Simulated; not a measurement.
A first try at a ladder of methods at one geometry of CH6Si2, SMILES [SiH3][C][SiH3], using the DFT code, driven from Python.

`ch6si2_methods.py`:
```python
'''CH6Si2 at several levels of theory.'''

from dataclasses import dataclass
from pathlib import Path

import dft as az
import numpy as np


@dataclass(frozen=True)
class Settings:
    basis_set: str = 'def2-SVP'
    net_charge: int = -1


cfg = Settings()

geometry_ang = [
    ('Si', (1.5005, -0.2867, 0.0133)),
    ('C', (0.0063, -0.291, -1.1067)),
    ('Si', (-1.4998, 0.252, -0.1453)),
    ('H', (2.6828, -0.7149, -0.7487)),
    ('H', (1.7208, 1.0704, 0.5353)),
    ('H', (1.279, -1.2136, 1.1334)),
    ('H', (-1.7293, -0.6734, 0.9744)),
    ('H', (-2.6727, 0.2467, -1.0319)),
    ('H', (-1.2875, 1.6106, 0.3762)),
]
ch6si2 = az.Crystal.molecule()
for symbol, xyz in geometry_ang:
    ch6si2 = ch6si2.atom(symbol, xyz)

base = (
    ch6si2.calculation()
    .basis(gaussian=cfg.basis_set)
    .spin('collinear', total=2)
    .charge(cfg.net_charge)
)

print('functional    E (Ha)        dipole (D)   HOMO (eV)  LUMO (eV)')
for name in ['hse06', 'cam_b3lyp', 'pbe', 'blyp']:
    data = base.functional(name).forces().orbitals().run(runs_dir='runs').report
    lines = Path(data['orbitals_path']).read_text().splitlines()
    field_of = lambda key: [line.split('=')[1].strip() for line in lines if line.startswith(key)]
    orbitals = [(27.211386 * float(e), s, float(n)) for e, s, n in zip(field_of('Ene='), field_of('Spin='), field_of('Occup='))]
    homo = max(e for e, _, n in orbitals if n > 0.5)
    lumo = min(e for e, _, n in orbitals if n < 0.5)
    dipole = 4.803205 * np.linalg.norm(data['charge_distribution']['dipole_moment_e_ang'])
    print(f'{name:10s} {data["free_energy_ev"] / 27.211386246:14.6f} {dipole:9.3f} {homo:11.3f} {lumo:10.3f}')
```

`python ch6si2_methods.py` gives:
```text
functional    E (Ha)        dipole (D)   HOMO (eV)  LUMO (eV)
Traceback (most recent call last):
  File "ch6si2_methods.py", line 42, in <module>
    data = base.functional(name).forces().orbitals().run(runs_dir='runs').report
           ~~~~~~~~~~~~~~~~~~~~~~~~~~~~~~~~~~~~~~~~~~~~~^^^^^^^^^^^^^^^^^
  ...
dft.GaussianBasisError: a molecule whose nuclei and cores have a total charge of 40 cannot have a net charge of -1 together with 2 unpaired electrons
```
(Library frames cut from the traceback.)

What is wrong, and how is it mended?

The fault: the net charge is wrong for this system. Mended:

```diff
--- before
+++ after
@@ -12,3 +12,2 @@
     basis_set: str = 'def2-SVP'
-    net_charge: int = -1
 
@@ -36,3 +35,2 @@
     .spin('collinear', total=2)
-    .charge(cfg.net_charge)
 )
```

The mended script runs so:

`python ch6si2_methods.py` gives:
```text
functional    E (Ha)        dipole (D)   HOMO (eV)  LUMO (eV)
hse06         -620.016386     0.633      -6.953     -3.529
cam_b3lyp     -620.310672     0.623      -8.593     -2.105
pbe           -619.957808     0.688      -5.891     -4.281
blyp          -620.285909     0.678      -5.601     -4.296
```

Caveats:
- Total energies depend on the basis set; only differences at equal settings carry meaning.
- The geometry is a force-field or estimated start, not a minimum of this method, and the basis set is short of its limit. A lower total doesn't mark the better method: functionals have no common bound, and MP2 and coupled cluster aren't variational.
- The species is open-shell (spin multiplicity 3).
- Levels such as HOMO and LUMO are orbital energies: with these approximate functionals they aren't the ionisation energy and electron affinity, and their gap isn't the fundamental gap.
- hse06 follows the composition of plane-wave codes, whose totals differ by tens of mHa, up to about 0.1 Ha, from the form usual in Gaussian-basis programs (wpbeh).
- The whole script took 17 s on 1 thread of Arm Neoverse V1, with other jobs on the host, peak memory 0.29 GiB.

(Lines on the test bed's own set-up are left out of the output.)
